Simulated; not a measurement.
Reactions of C$_{3}$H$_{3}$NO, SMILES `c1cocn1`.

Calculated with an electronic-structure code (gas phase, PBE0-D4/def2-TZVP geometries, no zero-point term in ΔE). CBS: MP2 limit from def2 TZ/QZ plus the TZ coupled-cluster correction, frozen cores. This one scheme is used for every species, atoms too. DFT in def2-TZVPP. Open shells (•) are unrestricted, without spin–orbit coupling. Spin–orbit coupling would lower the free atoms: a little for C, O. Each species was taken in one conformer, which may not be the lowest.

```csv
reaction,CCSD(T)/def2-SVP (kJ/mol),PBE0-D4 (kJ/mol)
`c1cocn1` → `C#COC=N`,235,243
`c1cocn1` → `C=C1N=C1O`,219,206
`c1cocn1` → `CC(=O)C#N`,-3,39
`c1cocn1` → 3 C• + 3 H• + N• + O•,3470,3713
`c1cocn1` → `C#C/N=C/O`,166,168
`c1cocn1` → `C=C1OC1=N`,218,200
`c1cocn1` → `C=C(O)C#N`,50,71
`c1cocn1` → `CN=C=C=O`,203,221
```

Task: Give the CCSD(T)/CBS values in the same order. (An estimate is asked.)

Result: Computed: 222, 213, 12, 3644, 157, 207, 44, 216 kJ/mol.

Largest T1 diagnostic: 0.018, for `CN=C=C=O`.

Wall times of runs on species here: PBE0-D4/def2-TZVP vibrational analysis (8 runs), 32 s to 2.9 min each. They ran on 2 to 4 threads of various AMD EPYC and Arm Neoverse processors (where recorded), plus one NVIDIA H100 GPU for one of the runs. Some shared hosts and GPUs; development build.
